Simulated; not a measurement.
# Group exchange: H2S2 + C2H6Si → SiH3(SH) + C2H4S

Species: H2S2 `SS`, singlet; C2H6Si (vinylsilane) `C=C[SiH3]`, singlet; SiH3(SH) (sulfanylsilane), singlet; C2H4S `C=CS`, singlet. The partners trade SH for SiH3: S–SH and C–SiH3 bonds give way to S–SiH3 and C–SH.

Shapes, held fixed at every level: PBE0-D4/def2-TZVP. Flexible molecules stand in one conformer, not always the lowest. Programs: an electronic-structure code. Electronic energies: no zero-point or thermal term.

```csv
level,kind,ΔE (kJ/mol),less CCSD(T)/CBS estimate,core time (sum over the molecules)
r2SCAN-D4/def2-TZVPP,meta-GGA,-64.1,-5.7,18 s
B3LYP-D4/def2-TZVPP,global hybrid,-56.0,+2.4,15 s
PBE0-D4/def2-TZVPP,global hybrid,-60.9,-2.5,13 s
wB97X-V/def2-TZVPP,range-separated hybrid,-59.0,-0.6,30 s
B2PLYP/def2-TZVPP,double hybrid,-59.4,-1.0,18 s
CCSD(T)/def2-TZVPP,coupled cluster or CI,-60.9,-2.5,82 s
CCSD(T)/CBS estimate,coupled cluster or CI,-58.4,0.0,2.2 min
```

The highest level, CCSD(T)/CBS estimate, gives ΔE = -58.4 kJ/mol; the levels span -64.1 to -56.0. The column of differences is taken from that level and isn't an error. No measured value is set beside it here. The CBS estimate extrapolates MP2 from def2-TZVPP and def2-QZVPP and adds CCSD(T) − MP2 in the triple-zeta set, cores frozen. Core time is wall time times threads, on shared x86 and Arm servers, and rough.

Cost: 27 of the runs behind this (inputs of 4 to 9 atoms) took 0.65 to 65 s of wall time each (median 2.4 s), on 2 threads of AMD EPYC 7R13 or Arm Neoverse V2 (where recorded). Of these: PBE0-D4/def2-TZVPP single point (4 runs), 0.65 to 2.4 s each; PBE0-D4/def2-TZVP vibrational analysis (3 runs), 11 to 65 s each. Each time covers all that its run computed. Some hosts were shared, and the program was a development build.
